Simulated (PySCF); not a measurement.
# C₂H₉P₃: runs on many settings

Aim: see how C₂H₉P₃ (`CP(C)PP`) answers to the choice of functional, basis, grid and SCF options, and what happens with inputs that are wrong on purpose.

Computed with PySCF 2.14.0, with density-fitted response routines of our own, on a single molecule, in the gas phase or a continuum. Atoms are numbered from 0 throughout.

### Step 1. The starting structure

14 atoms, charge 0, multiplicity 1; geometry from: GFN2-xTB.

Bonds of the start (Å): C0–P1 1.85, P1–C2 1.85, P1–P3 2.19, P3–P4 2.16, C0–H5 1.09, C0–H6 1.09, C0–H7 1.09, C2–H8 1.09, C2–H9 1.09, C2–H10 1.09, P3–H11 1.40, P4–H12 1.39, P4–H13 1.40.

### Step 2. NMR shieldings: PBE0/pcSseg-1

Job settings and geometry (Å):

```
{"job": {"kind": "nmr", "xc": "PBE0", "basis": "pcSseg-1"}, "charge": 0, "multiplicity": 1}
C     -1.780831    -1.171453     0.291648
P     -0.351835    -0.359476     1.143882
C     -0.763230     1.401667     0.739977
P      1.119830    -0.689419    -0.448035
P      2.803820     0.225012     0.556889
H     -2.690903    -0.940723     0.843125
H     -1.878906    -0.825267    -0.735983
H     -1.634446    -2.250206     0.298880
H     -0.940690     1.535767    -0.326753
H     -1.655813     1.683130     1.296659
H      0.058123     2.042536     1.058619
H      1.422516    -1.970565     0.020608
H      3.696096    -0.151963    -0.445348
H      2.595591     1.470488    -0.036310
```

Method: GIAO PBE0/pcSseg-1 NMR shielding, non-relativistic, gas phase.

Command:

```bash
$ OMP_NUM_THREADS=1 python probes_run.py task.json out
```

The driver reads the jobs from task.json and runs them one after another.

The program printed:

```text
coarse grid: 12624 points
cycle   1  E = -1105.0823359390  dE =  2.402e-01  |g| = 3.403e-01  |ddm| = 3.337e+00
cycle   2  E = -1105.0761628260  dE =  6.173e-03  |g| = 3.690e-01  |ddm| = 6.120e-01
cycle   3  E = -1105.1115906234  dE = -3.543e-02  |g| = 3.632e-02  |ddm| = 3.413e-01
cycle   4  E = -1105.1119558498  dE = -3.652e-04  |g| = 1.202e-02  |ddm| = 7.463e-02
cycle   5  E = -1105.1120001665  dE = -4.432e-05  |g| = 2.842e-03  |ddm| = 2.466e-02
cycle   6  E = -1105.1120022747  dE = -2.108e-06  |g| = 1.025e-03  |ddm| = 5.570e-03
final grid: 106544 points
cycle   7  E = -1105.1423169607  dE = -2.304e-05  |g| = 7.078e-03  |ddm| = 3.034e-02
cycle   8  E = -1105.1423102937  dE =  6.667e-06  |g| = 8.698e-03  |ddm| = 1.336e-02
cycle   9  E = -1105.1423296338  dE = -1.934e-05  |g| = 3.494e-04  |ddm| = 7.874e-03
cycle  10  E = -1105.1423296708  dE = -3.694e-08  |g| = 8.784e-05  |ddm| = 7.182e-04
cycle  11  E = -1105.1423296727  dE = -1.929e-09  |g| = 4.084e-05  |ddm| = 1.839e-04
cycle  12  E = -1105.1423296732  dE = -4.693e-10  |g| = 6.707e-06  |ddm| = 6.437e-05
converged SCF energy = -1105.1423296732

GIAO shielding tensors (ppm)
atom      isotropic    diamagn.    paramagn.     s11        s22        s33       span
  0 C      169.111     253.668     -84.557    159.289    161.482    186.563     27.274
  1 P      396.202     966.946    -570.744    367.328    388.166    433.112     65.785
  2 C      171.295     254.134     -82.839    159.585    167.176    187.125     27.541
  3 P      469.509     968.112    -498.604    385.131    463.461    559.935    174.805
  4 P      550.066     966.343    -416.277    467.473    581.103    601.624    134.151
  5 H       30.441      30.139       0.302     25.697     27.240     38.387     12.691
  6 H       30.598      31.508      -0.910     26.261     29.175     36.359     10.098
  7 H       30.521      30.707      -0.186     25.809     27.844     37.910     12.102
  8 H       30.990      31.878      -0.889     27.154     28.904     36.911      9.757
  9 H       30.486      30.537      -0.052     25.862     27.183     38.412     12.549
 10 H       30.756      31.490      -0.734     25.377     29.633     37.257     11.881
 11 H       29.123      31.430      -2.307     23.724     27.355     36.290     12.566
 12 H       29.081      29.390      -0.308     23.413     26.285     37.546     14.133
 13 H       29.701      30.050      -0.349     23.924     28.455     36.725     12.801
```

Run time: 15 s. Hardware: 1 thread of Arm Neoverse V2, shared host; peak memory 0.72 GiB.

The references, computed at this level on geometries of the same kind, shield at (ppm): ¹H TMS 31.72, ¹³C TMS 186.9, ³¹P H3PO4 318.4. Their shielding less the atom's gives the shift. The references are single molecules in the gas phase, so shifts against H2O, NH3, PH3, H3PO4 or CFCl3 are not on the usual liquid scales and can be off by tens of ppm. Atoms listed in one row are averaged.

| atoms | environment | σ (ppm) | δ (ppm) | δ scaled to CDCl3 |
| --- | --- | --- | --- | --- |
| C0, C2 | methyl carbon bonded to P | 170.2 | 16.7 | 14.4 |
| H11 | hydrogen on a phosphorus bonded to 2 P | 29.12 | 2.59 | – |
| H12, H13 | hydrogen on a phosphorus bonded to P | 29.39 | 2.33 | – |
| H5, H6, H7, H8, H9, H10 | hydrogen on a methyl carbon bonded to P | 30.63 | 1.09 | 1.13 |
| P1 | phosphorus bonded to 2 C, P | 396.2 | -77.8 | – |
| P3 | phosphorus bonded to 2 P, H | 469.5 | -151.1 | – |
| P4 | phosphorus bonded to P, 2 H | 550.1 | -231.7 | – |

The scaled column applies a straight-line fit of computed shieldings to shifts measured in CDCl3 (root-mean-square error 0.16 ppm for H, 1.9 ppm for C).

The run also stored atomic charges by several schemes (e):

| atoms | Mulliken | IAO | Hirshfeld | ESP fit |
| --- | --- | --- | --- | --- |
| C0, C2 | -0.49 | -0.61 | -0.17 | -0.41 |
| P1 | 0.07 | 0.34 | 0.10 | -0.08 |
| P3 | -0.14 | -0.03 | 0.01 | -0.28 |
| P4 | -0.08 | 0.02 | 0.02 | -0.30 |

Mayer bond orders: C0–P1 0.96, P1–C2 0.96, P1–P3 0.97, P3–P4 1.01.

### Step 3. TDDFT and polarisability: PBE0/def2-SVPD

The job, as its differences from that of step 2:

```diff
@@ -1,2 +1,2 @@
-{"job": {"kind": "nmr", "xc": "PBE0", "basis": "pcSseg-1"}, "charge": 0, "multiplicity": 1}
+{"job": {"kind": "uv", "xc": "PBE0", "basis": "def2-SVPD", "nstates": 6, "ntriplets": 2}, "charge": 0, "multiplicity": 1}
 C     -1.780831    -1.171453     0.291648
```

With the program's defaults for keys left out, this is: TDDFT PBE0/def2-SVPD, vertical, gas phase, core orbitals frozen in the response.

The program printed:

```text
coarse grid: 12624 points
cycle   1  E = -1104.6867807371  dE =  2.032e-01  |g| = 3.132e-01  |ddm| = 4.410e+00
cycle   2  E = -1104.6809232335  dE =  5.858e-03  |g| = 3.502e-01  |ddm| = 9.329e-01
cycle   3  E = -1104.7140428978  dE = -3.312e-02  |g| = 3.203e-02  |ddm| = 4.226e-01
cycle   4  E = -1104.7143374368  dE = -2.945e-04  |g| = 1.437e-02  |ddm| = 9.495e-02
cycle   5  E = -1104.7144122391  dE = -7.480e-05  |g| = 2.491e-03  |ddm| = 3.560e-02
cycle   6  E = -1104.7144143839  dE = -2.145e-06  |g| = 8.259e-04  |ddm| = 7.560e-03
final grid: 106544 points
cycle   7  E = -1104.8356961293  dE = -2.435e-05  |g| = 6.979e-03  |ddm| = 8.623e-02
cycle   8  E = -1104.8356892327  dE =  6.897e-06  |g| = 8.547e-03  |ddm| = 1.927e-02
cycle   9  E = -1104.8357089169  dE = -1.968e-05  |g| = 4.751e-04  |ddm| = 1.074e-02
cycle  10  E = -1104.8357089968  dE = -7.998e-08  |g| = 9.371e-05  |ddm| = 1.302e-03
cycle  11  E = -1104.8357089995  dE = -2.649e-09  |g| = 3.775e-05  |ddm| = 2.486e-04
cycle  12  E = -1104.8357089999  dE = -4.366e-10  |g| = 1.044e-05  |ddm| = 8.406e-05
converged SCF energy = -1104.8357089999

Static polarisability (au): isotropic 107.060, principal 87.025 100.710 133.445

Singlet excitations
state   eV       nm        f      main configurations
  1   5.0216    246.9   0.11054   H->L 0.85, H->L+1 0.10
  2   5.1905    238.9   0.03828   H->L+2 0.71, H->L+1 0.18
  3   5.2632    235.6   0.02788   H->L+1 0.68, H->L+2 0.23
  4   5.5075    225.1   0.03665   H->L+3 0.93
  5   6.0583    204.7   0.01962   H->L+4 0.93
  6   6.1441    201.8   0.02104   H-1->L 0.88

Triplet excitations (Tamm-Dancoff, eV): 4.0641 4.3629
```

Run time: 21 s. Hardware: 1 thread of Arm Neoverse V2, shared host; peak memory 0.77 GiB.

Frontier orbitals and where they lie:

| orbital | eV | atoms |
| --- | --- | --- |
| HOMO−3 | -9.34 | C2 23 %, P1 18 %, C0 14 % |
| HOMO−2 | -8.74 | P3 26 %, P1 22 %, P4 14 % |
| HOMO−1 | -7.31 | P4 36 %, P1 26 %, P3 14 % |
| HOMO | -6.12 | P1 35 %, P3 34 %, P4 13 % |
| LUMO | -0.05 | P3 32 %, P1 18 %, P4 18 % |
| LUMO+1 | 0.18 | P3 35 %, P4 29 %, P1 11 % |
| LUMO+2 | 0.28 | P4 22 %, P3 14 %, H12 13 % |

With each of the 6 states as a Gaussian band of 0.4 eV half-width at 1/e, the curve within the window shown has maxima at 241 nm (ε 7,300) L/(mol cm). Beyond the last state computed it falls off for lack of states. The curve at chosen wavelengths:

nm, ε (L/mol/cm) and a bar:
```
      192        805 #
      196       1271 ###
      199       1571 #####
      203       1825 ######
      206       1921 ######
      210       2035 #######
      213       2209 #######
      217       2665 #########
      220       3196 ############
      224       4116 ################
      227       4896 ###################
      231       5920 ########################
      234       6572 ###########################
      238       7149 #############################
      241       7298 ##############################
      245       7088 #############################
      248       6653 ###########################
      252       5794 #######################
      255       5026 ####################
      259       3960 ###############
      262       3200 ############
      266       2307 ########
      269       1752 #####
      273       1169 ###
      276        841 #
      280        525
```

Further results of this job:

| property | computed |
| --- | --- |
| dipole moment (D) | 1.27 |
| polarisability (Å³) | 15.86 |
| HOMO–LUMO gap (eV) | 6.07 |
| −ε(HOMO) (eV) | 6.12 |

### Step 4. J couplings: CAM-B3LYP/6-31++G** in dimethylsulfoxide

The job, as its differences from that of step 3:

```diff
@@ -1,2 +1,2 @@
-{"job": {"kind": "uv", "xc": "PBE0", "basis": "def2-SVPD", "nstates": 6, "ntriplets": 2}, "charge": 0, "multiplicity": 1}
+{"job": {"kind": "j", "xc": "CAM-B3LYP", "basis": "6-31++G**", "solvent": "dimethylsulfoxide", "scf": {"level_shift": 0.2, "guess": "atom"}}, "charge": 0, "multiplicity": 1}
 C     -1.780831    -1.171453     0.291648
```

With the program's defaults for keys left out, this is: CAM-B3LYP/6-31++G** indirect spin-spin coupling, non-relativistic, IEF-PCM dimethylsulfoxide.

The program printed:

```text
final grid: 106544 points
cycle   1  E = -1105.4927352492  dE =  1.171e+00  |g| = 6.040e-01  |ddm| = 4.698e+00
cycle   2  E = -1105.5748957159  dE = -8.216e-02  |g| = 3.168e-01  |ddm| = 1.271e+00
cycle   3  E = -1105.6025598882  dE = -2.766e-02  |g| = 4.751e-02  |ddm| = 4.423e-01
cycle   4  E = -1105.6041014596  dE = -1.542e-03  |g| = 1.536e-02  |ddm| = 3.194e-01
cycle   5  E = -1105.6043578520  dE = -2.564e-04  |g| = 6.403e-03  |ddm| = 1.263e-01
cycle   6  E = -1105.6044134274  dE = -5.558e-05  |g| = 2.948e-03  |ddm| = 7.498e-02
cycle   7  E = -1105.6044266898  dE = -1.326e-05  |g| = 1.260e-03  |ddm| = 2.618e-02
cycle   8  E = -1105.6044295660  dE = -2.876e-06  |g| = 5.511e-04  |ddm| = 1.192e-02
cycle   9  E = -1105.6044300890  dE = -5.230e-07  |g| = 2.368e-04  |ddm| = 7.397e-03
cycle  10  E = -1105.6044301927  dE = -1.037e-07  |g| = 9.855e-05  |ddm| = 5.304e-03
cycle  11  E = -1105.6044302114  dE = -1.868e-08  |g| = 4.195e-05  |ddm| = 2.866e-03
cycle  12  E = -1105.6044302147  dE = -3.305e-09  |g| = 1.790e-05  |ddm| = 1.285e-03
cycle  13  E = -1105.6044302153  dE = -5.919e-10  |g| = 7.301e-06  |ddm| = 5.421e-04
level shift removed, Fock matrix diagonalised once more
converged SCF energy = -1105.6044302153

Indirect spin-spin couplings (Hz)
  i      j    bonds     total        FC       PSO       DSO        SD
  0 C    1 P    1     -2.250    -6.275    -2.017     0.199     5.843
  0 C    2 C    2      0.523     0.614    -0.102     0.011         -
  0 C    3 P    2     14.281    14.720    -0.334     0.028    -0.133
  0 C    4 P    3     13.102    13.327    -0.253    -0.106     0.134
  0 C    5 H    1    141.928   140.090     1.124     0.714         -
  0 C    6 H    1    145.243   143.447     1.034     0.763         -
  0 C    7 H    1    140.642   138.779     1.141     0.722         -
  0 C    8 H    3      3.189     3.083    -0.020     0.127         -
  0 C    9 H    3      0.885     0.839     0.020     0.026         -
  0 C   10 H    3      8.976     9.193     0.199    -0.416         -
  0 C   11 H    3     -0.570    -0.606     0.012     0.024         -
  0 C   12 H    4      1.333     1.541     0.068    -0.275         -
  0 C   13 H    4     -0.571    -0.403     0.056    -0.223         -
  1 P    2 C    1     -2.167    -6.335    -1.926     0.205     5.889
  1 P    3 P    1    -48.607   -88.440    -4.768     0.231    44.370
  1 P    4 P    2    106.688   106.869    -0.081     0.035    -0.135
  1 P    5 H    2      6.492     6.315    -0.142    -0.132     0.451
  1 P    6 H    2     -3.903    -2.774    -0.871    -0.159    -0.099
  1 P    7 H    2      7.853     7.931    -0.342    -0.120     0.384
  1 P    8 H    2     -4.674    -3.513    -0.923    -0.145    -0.093
  1 P    9 H    2      5.631     5.447    -0.124    -0.118     0.426
  1 P   10 H    2      8.094     8.174    -0.351    -0.080     0.351
  1 P   11 H    2      2.012     1.528     0.189     0.148     0.148
  1 P   12 H    3     35.374    35.960     0.060    -0.591    -0.055
  1 P   13 H    3     -2.945    -2.969     0.225    -0.081    -0.119
  2 C    3 P    2     14.320    14.498    -0.159     0.027    -0.045
  2 C    4 P    3     -0.782    -0.782     0.016     0.008    -0.024
  2 C    5 H    3      0.822     0.779     0.017     0.026         -
  2 C    6 H    3      3.286     3.179    -0.026     0.132         -
  2 C    7 H    3      9.009     9.233     0.197    -0.422         -
  2 C    8 H    1    145.281   143.463     1.037     0.782         -
  2 C    9 H    1    142.238   140.392     1.118     0.728         -
  2 C   10 H    1    140.162   138.261     1.140     0.761         -
  2 C   11 H    3      9.959    10.316     0.078    -0.435         -
  2 C   12 H    4     -0.272    -0.078     0.080    -0.274         -
  2 C   13 H    4      0.207     0.050    -0.061     0.218         -
  3 P    4 P    1    -14.888   -61.371     3.057     0.165    43.261
  3 P    5 H    3     24.502    24.821     0.241    -0.540    -0.020
  3 P    6 H    3      9.308     9.161     0.012     0.291    -0.156
  3 P    7 H    3      0.893     0.776     0.188     0.070    -0.142
  3 P    8 H    3      8.442     8.201     0.052     0.294    -0.105
  3 P    9 H    3     22.492    22.837     0.214    -0.544    -0.015
  3 P   10 H    3      0.489     0.149     0.410     0.037    -0.108
  3 P   11 H    1    168.413   165.303     2.099     0.785     0.227
  3 P   12 H    2      2.979     2.237     0.495     0.024     0.224
  3 P   13 H    2      9.329     8.399     0.643     0.040     0.246
  4 P    5 H    4      3.389     3.720     0.165    -0.442    -0.053
  4 P    6 H    4     -0.974    -0.810     0.144    -0.365     0.057
  4 P    7 H    4     -1.138    -0.861     0.021    -0.346     0.049
  4 P    8 H    4     -0.472    -0.437     0.208    -0.125    -0.119
  4 P    9 H    4     -0.427    -0.333     0.332    -0.356    -0.070
  4 P   10 H    4      0.676     0.355     0.131     0.343    -0.153
  4 P   11 H    2      2.782     1.761     0.798    -0.012     0.235
  4 P   12 H    1    180.301   177.193     2.527     0.464     0.117
  4 P   13 H    1    177.738   174.684     2.427     0.505     0.123
  5 H    6 H    2    -13.615   -13.437     2.211    -2.388         -
  5 H    7 H    2    -15.261   -15.097     2.249    -2.414         -
  5 H    8 H    4     -0.170    -0.198     0.249    -0.222         -
  5 H    9 H    4      0.389    -0.103    -0.560     1.052         -
  5 H   10 H    4     -0.751    -0.199     0.850    -1.401         -
  5 H   11 H    4     -1.017    -0.506     0.672    -1.183         -
  5 H   12 H    5      0.213     0.907     0.471    -1.165         -
  5 H   13 H    5     -0.708    -0.208     0.421    -0.921         -
  6 H    7 H    2    -13.303   -13.179     2.217    -2.341         -
  6 H    8 H    4      0.831    -0.057    -0.997     1.886         -
  6 H    9 H    4     -0.187    -0.221     0.238    -0.204         -
  6 H   10 H    4     -0.649    -0.209     0.792    -1.232         -
  6 H   11 H    4     -0.546    -0.279     0.207    -0.474         -
  6 H   12 H    5     -0.785    -0.197     0.243    -0.831         -
  6 H   13 H    5     -0.252     0.060     0.141    -0.453         -
  7 H    8 H    4     -0.665    -0.209     0.798    -1.255         -
  7 H    9 H    4     -0.754    -0.181     0.865    -1.438         -
  7 H   10 H    4      2.190     3.040     0.997    -1.847         -
  7 H   11 H    4      0.638    -0.049    -0.461     1.149         -
  7 H   12 H    5     -0.728    -0.155     0.259    -0.833         -
  7 H   13 H    5     -0.612     0.051     0.392    -1.055         -
  8 H    9 H    2    -13.557   -13.411     2.192    -2.338         -
  8 H   10 H    2    -13.014   -12.961     2.176    -2.229         -
  8 H   11 H    4     -1.242    -0.075     0.467    -1.634         -
  8 H   12 H    5     -0.459     0.115     0.235    -0.809         -
  8 H   13 H    5      0.516    -0.027    -0.242     0.785         -
  9 H   10 H    2    -15.334   -15.240     2.204    -2.298         -
  9 H   11 H    4      2.012     3.017     0.698    -1.703         -
  9 H   12 H    5     -0.942    -0.174     0.559    -1.327         -
 10 H   11 H    4     -1.382    -0.326     0.469    -1.524         -
 10 H   12 H    5     -0.652     0.109     0.192    -0.952         -
 10 H   13 H    5      1.421     0.243    -0.922     2.100         -
 11 H   12 H    3      1.872     1.790     0.080     0.001         -
 11 H   13 H    3     17.272    19.085     0.684    -2.497         -
 12 H   13 H    2    -13.936   -13.907     0.614    -0.643         -
```

Run time: 52 s. Hardware: 1 thread of Arm Neoverse V2, shared host; peak memory 1 GiB.

This basis has no tight s functions, so the Fermi-contact terms are rough.

Couplings of 1 Hz or more, nine at most for each number of bonds, with means over like pairs (isotopes 13C, 1H, 31P):

| pair | bonds | J (Hz) | Fermi contact (Hz) |
| --- | --- | --- | --- |
| P4–H12 | 1 | 179.0 | 175.9 |
| P3–H11 | 1 | 168.4 | 165.3 |
| C0–H5 | 1 | 142.6 | 140.7 |
| P1–P3 | 1 | -48.6 | -88.4 |
| P3–P4 | 1 | -14.9 | -61.4 |
| C0–P1 | 1 | -2.2 | -6.3 |
| P1–P4 | 2 | 106.7 | 106.9 |
| C0–P3 | 2 | 14.3 | 14.6 |
| H5–H6 | 2 | -14.0 | -13.9 |
| H12–H13 | 2 | -13.9 | -13.9 |
| P3–H12 | 2 | 6.2 | 5.3 |
| P1–H5 | 2 | 3.2 | 3.6 |
| P4–H11 | 2 | 2.8 | 1.8 |
| P1–H11 | 2 | 2.0 | 1.5 |
| P1–H12 | 3 | 16.2 | 16.5 |
| P3–H5 | 3 | 11.0 | 11.0 |
| H11–H12 | 3 | 9.6 | 10.4 |
| C0–P4 | 3 | 6.2 | 6.3 |
| C0–H11 | 3 | 4.7 | 4.9 |
| C0–H8 | 3 | 4.4 | 4.4 |

The spin-dipole term was solved for some atoms only; pairs without it lack that part.

Joined with the shifts from before (PBE0/pcSseg-1, unscaled), the couplings predict the line list below for 400 MHz.

¹H NMR δ 2.59 (m, 1H), 2.33 (m, 2H), 1.09 (dd, J = 11.0, 3.2 Hz, 6H).

### Step 5. Indirect couplings: B97-2/pcJ-1

The job, as its differences from that of step 4:

```diff
@@ -1,2 +1,2 @@
-{"job": {"kind": "j", "xc": "CAM-B3LYP", "basis": "6-31++G**", "solvent": "dimethylsulfoxide", "scf": {"level_shift": 0.2, "guess": "atom"}}, "charge": 0, "multiplicity": 1}
+{"job": {"kind": "j", "xc": "B97-2", "basis": "pcJ-1", "scf": {"max_cycle": 82}}, "charge": 0, "multiplicity": 5}
 C     -1.780831    -1.171453     0.291648
```

Method: B97-2/pcJ-1.

The program printed:

```text
NotImplementedError: this response code serves closed shells only; the SCF ended at -1098.66115638 Eh with <S^2> = 6.0143
```

Run time: 40 s. Hardware: 1 thread of Arm Neoverse V2, shared host; peak memory 0.91 GiB.

Diagnosis: The input makes an open shell, and this response code serves closed shells alone. Cure: restore the closed-shell charge and spin, or use an unrestricted response code.

(Part 1 of 2 ends here.)
